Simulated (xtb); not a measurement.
**GFN2-xTB run of C4H6F+ (SMILES C[CH+]/C=C\F)**

Aim: the energy change on altering one bond length of C4H6F+ at GFN2-xTB, from 2 runs. 

The calculation is run with xtb 6.7.1.

1 further run of the same task is left out (set aside as unsound or not needed).

## (1) The structure to begin with

C4H6F+ has 11 atoms, charge +1, and is taken as a singlet. As SMILES, `C[CH+]/C=C\F`. The coordinates come from a GFN2-xTB relaxation. This is one conformer, not always the lowest.

Bond lengths: C1–C2 1.435 Å, C2–C3 1.395 Å, C3–C4 1.369 Å, C4–F5 1.291 Å, C1–H6 1.100 Å, C1–H7 1.099 Å, C1–H8 1.086 Å, C2–H9 1.088 Å, C3–H10 1.082 Å, C4–H11 1.088 Å. Some angles: C1–C2–C3 123.8°, C2–C3–C4 122.4°, C3–C4–F5 122.1°, C1–C2–H9 118.7°, C3–C2–H9 117.5°, C2–C1–H6 110.2°, C2–C1–H7 110.6°, C2–C1–H8 113.7°, C2–C3–H10 120.3°, C4–C3–H10 117.4°.

## (2) Energy and gradient at GFN2-xTB

input.inp

```
$chrg 1
$spin 0
$end
```

coord

```
$coord
     -1.992281561409      1.482301172156      2.127189109446  c
     -0.374808279558      0.986474831577      0.007483315454  c
      0.799675404158     -1.332653760347     -0.430271741316  c
      2.332829106328     -1.745672302146     -2.472083024452  c
      2.790067239442     -0.009410836101     -4.123665862852  f
     -3.577024786782      0.138157876971      2.149544569501  h
     -1.031374724298      1.003047729690      3.905553673548  h
     -2.702648508917      3.406873846520      2.188737489325  h
     -0.036018179935      2.492000737805     -1.350133727000  h
      0.517142451265     -2.891073100804      0.863264688252  h
      3.274460736968     -3.530065092585     -2.865637387166  h
$end
```

Launch:

```console
$ xtb coord -I input.inp --grad --gfn2 --parallel 1 > out.txt
```

The log of the run:

```text
* xtb version 6.7.1
[...]
          :  # basis functions                  26          :
[...]
          :  # electrons                        28          :
[...]
          :  Hamiltonian                  GFN2-xTB          :
[...]
          :  net charge                          1          :
          :  unpaired electrons                  0          :
[...]
   *** convergence criteria satisfied after 11 iterations ***
[...]
         ::                     SUMMARY                     ::
         :::::::::::::::::::::::::::::::::::::::::::::::::::::
         :: total energy             -15.826443271957 Eh    ::
         :: gradient norm              0.000753781022 Eh/a0 ::
         :: HOMO-LUMO gap              2.562170363867 eV    ::
         ::.................................................::
         :: SCC energy               -16.039559452283 Eh    ::
         :: -> isotropic ES            0.111666294468 Eh    ::
         :: -> anisotropic ES         -0.016239050572 Eh    ::
         :: -> anisotropic XC          0.009094922438 Eh    ::
         :: -> dispersion             -0.004058589743 Eh    ::
         :: repulsion energy           0.213116180326 Eh    ::
         :: add. restraining           0.000000000000 Eh    ::
         :: total charge               1.000000000000 e     ::
         :::::::::::::::::::::::::::::::::::::::::::::::::::::
[...]
        14        2.0000           -0.6594188             -17.9437 (HOMO)
        15                         -0.5652607             -15.3815 (LUMO)
[...]
     #   Z          covCN         q      C6AA      α(0)
     1   6 c        3.755    -0.138    23.212     6.870
     2   6 c        2.897     0.086    26.092     8.375
     3   6 c        2.893    -0.031    28.773     8.795
     4   6 c        2.702     0.201    23.714     7.970
     5   9 f        0.787    -0.051     9.806     3.699
     6   1 h        0.923     0.186     1.175     1.695
     7   1 h        0.923     0.181     1.201     1.714
     8   1 h        0.925     0.132     1.518     1.927
     9   1 h        0.925     0.144     1.434     1.873
    10   1 h        0.925     0.136     1.488     1.907
    11   1 h        0.925     0.155     1.362     1.825
[...]
     #   Z sym  total        # sym  WBO       # sym  WBO       # sym  WBO
 ---------------------------------------------------------------------------
     1   6 c    3.977 --     2 c    1.239     8 h    0.969     7 h    0.849
                             6 h    0.839
     2   6 c    3.869 --     3 c    1.389     1 c    1.239     9 h    0.947
                             4 c    0.104
     3   6 c    3.976 --     4 c    1.522     2 c    1.389    10 h    0.947
     4   6 c    3.842 --     3 c    1.522     5 f    1.168    11 h    0.939
                             2 c    0.104
     5   9 f    1.368 --     4 c    1.168
     6   1 h    0.966 --     1 c    0.839
     7   1 h    0.967 --     1 c    0.849
     8   1 h    0.982 --     1 c    0.969
     9   1 h    0.979 --     2 c    0.947
    10   1 h    0.981 --     3 c    0.947
[...]
molecular dipole:
                 x           y           z       tot (Debye)
 q only:       -0.091      -0.353       0.309
   full:       -0.033      -0.434       0.264       1.294
molecular quadrupole (traceless):
[...]
          | TOTAL ENERGY              -15.826443271957 Eh   |
          | GRADIENT NORM               0.000753781022 Eh/α |
          | HOMO-LUMO GAP               2.562170363867 eV   |
           -------------------------------------------------
[...]
```

Standard error:

```text
normal termination of xtb
```

Run time: 0.063 s. Hardware: 1 thread of Intel Xeon Platinum 8259CL at 2.50GHz (Skylake/Cascade Lake), shared host.

## (3) The distorted shape

mol.xyz

```xyz
11
C4H6F
C     -0.63493     1.14008     1.11974
C      0.22100     0.87770    -0.00196
C      0.84251    -0.34953    -0.23361
C      1.65382    -0.56809    -1.31409
F      1.89578     0.35070    -2.18807
H     -1.89288     0.07311     1.13749
H     -0.12644     0.88647     2.06081
H     -1.01084     2.15852     1.15231
H      0.40028     1.67439    -0.72038
H      0.69300    -1.17421     0.45090
H      2.15211    -1.51235    -1.52235
```

Launch:

```console
$ xtb mol.xyz -c 1 --grad --gfn 2 | tee mol.out
```

The log of the run (excerpt; [...] marks lines left out):

```text
* xtb version 6.7.1
[...]
          :  # basis functions                  26          :
[...]
          :  # electrons                        28          :
[...]
          :  Hamiltonian                  GFN2-xTB          :
[...]
          :  net charge                          1          :
          :  unpaired electrons                  0          :
[...]
   *** convergence criteria satisfied after 11 iterations ***
[...]
         ::                     SUMMARY                     ::
         :::::::::::::::::::::::::::::::::::::::::::::::::::::
         :: total energy             -15.764369018049 Eh    ::
         :: gradient norm              0.086222602884 Eh/a0 ::
         :: HOMO-LUMO gap              2.183491645172 eV    ::
         ::.................................................::
         :: SCC energy               -15.961696100386 Eh    ::
         :: -> isotropic ES            0.109387975534 Eh    ::
         :: -> anisotropic ES         -0.015944050713 Eh    ::
         :: -> anisotropic XC          0.010498917105 Eh    ::
         :: -> dispersion             -0.004403712737 Eh    ::
         :: repulsion energy           0.197327082337 Eh    ::
         :: add. restraining           0.000000000000 Eh    ::
         :: total charge               1.000000000000 e     ::
         :::::::::::::::::::::::::::::::::::::::::::::::::::::
[...]
        14        2.0000           -0.6404426             -17.4273 (HOMO)
        15                         -0.5602008             -15.2438 (LUMO)
[...]
molecular dipole:
                 x           y           z       tot (Debye)
 q only:        0.383       0.263       0.413
   full:        0.434       0.189       0.376       1.537
molecular quadrupole (traceless):
[...]
          | TOTAL ENERGY              -15.764369018049 Eh   |
          | GRADIENT NORM               0.086222602884 Eh/α |
          | HOMO-LUMO GAP               2.183491645172 eV   |
           -------------------------------------------------
[...]
```

Standard error:

```text
normal termination of xtb
```

It took 0.055 s on 1 thread of Intel Xeon Platinum 8259CL at 2.50GHz (Skylake/Cascade Lake), shared host.

## (4) Summary of results

Level: GFN2-xTB.

| quantity | value |
| --- | --- |
| first shape: total energy | -15.82644 Eh |
| first shape: HOMO energy | -17.94 eV |
| first shape: LUMO energy | -15.38 eV |
| first shape: HOMO–LUMO gap | 2.56 eV |
| first shape: dispersion energy | -10.66 kJ/mol |
| first shape: largest force on an atom | 0.021 eV/Å |
| first shape: mean polarisability (D4 model) | 46.7 bohr³ |
| distorted shape: total energy | -15.76437 Eh |
| distorted shape: HOMO energy | -17.43 eV |
| distorted shape: LUMO energy | -15.24 eV |
| distorted shape: HOMO–LUMO gap | 2.18 eV |
| distorted shape: dispersion energy | -11.56 kJ/mol |
| distorted shape: largest force on an atom | 3.750 eV/Å |
| distorted shape: mean polarisability (D4 model) | 50.4 bohr³ |
| energy change with the C1–H6 bond stretched from 1.100 to 1.650 Å | 1.689 eV |

**Reading.** With the C1–H6 bond stretched from 1.100 to 1.650 Å the energy rises by 1.69 eV (163 kJ/mol).
